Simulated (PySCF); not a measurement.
Isomers of C4H5N, one conformer each. Method: core-valence-separated Tamm–Dancoff BHandHLYP/aug-pcX-1 (pcseg-1 on H) in PySCF, non-relativistic, gas phase, PBE0-D3(BJ)/def2-SVP geometry. No empirical shift is added; at this level the pattern usually sits a few eV under experiment.

P. `[C-]#[N+]C1CC1`
Q. `N#CC1CC1`

Main lines, eV (oscillator strength):
1. C K: 283.1 (0.081), 283.3 (0.079), 286.1 (0.026), 286.2 (0.079), 286.5 (0.036); N K: 398.8 (0.045), 398.8 (0.047), 403.2 (0.007)
2. C K: 284.0 (0.062), 284.2 (0.063), 286.1 (0.065), 286.2 (0.051), 286.6 (0.011); N K: 397.1 (0.064), 397.5 (0.061), 402.5 (0.007)
Listed: the first five lines at most of each edge with a tenth or more of its strongest line's intensity; roots within 0.03 eV on the same or equivalent atoms are summed. Only the lowest roots were sought, and the top ones are left out.

Problem. Which spectrum belongs to which isomer?

Solution. 1 = P, 2 = Q.
- P: first C line listed at 283.1 eV, hole on the isocyanide carbon (1s→π*); first N line listed at 398.8 eV, hole on the isocyanide nitrogen (1s→π*).
- Q: first C line listed at 284.0 eV, hole on the nitrile carbon (1s→π*); first N line listed at 397.1 eV, hole on the nitrile nitrogen (1s→π*).

Problem. What are the ground-state energies of the isomers at BHandHLYP/aug-pcX-1 (pcseg-1 on H), relative to the lowest?

Solution. P 94.0, Q 0.0 kJ/mol (electronic energies on these geometries, no dispersion or zero-point terms).

Cost: of two timed runs behind this (inputs of 10 atoms), the shorter needed 6.9 s of wall time and the longer 10 s, on one thread of Intel Xeon Platinum 8581C (where recorded). Some hosts were shared with other jobs.
